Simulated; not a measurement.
**Graphite**

Calculation: PBEsol (PAW).

Numerical settings: plane-wave cutoff 500 eV, 18×18×6 k mesh (along the axes of the cell as run), Fermi–Dirac smearing 0.05 eV, scalar-relativistic PAW data made under PBE.

Cell (relaxed at this level):

```
CELL_PARAMETERS angstrom
      1.22944    -2.12946     0.00000
      1.22944     2.12946     0.00000
      0.00000     0.00000     7.26182
ATOMIC_POSITIONS crystal
  C  0.00000 0.00000 0.25000
  C  0.00000 0.00000 0.75000
  C  0.33333 0.66667 0.25000
  C  0.66667 0.33333 0.75000
```

For graphite, the band gap is none.

Note: the cell comes from a level without a dispersion term, which matters for the spacing of layers, chains or molecules.

Static lattice: no zero-point or thermal effects.

It cost around 80 core-seconds (rough) of CPU time.
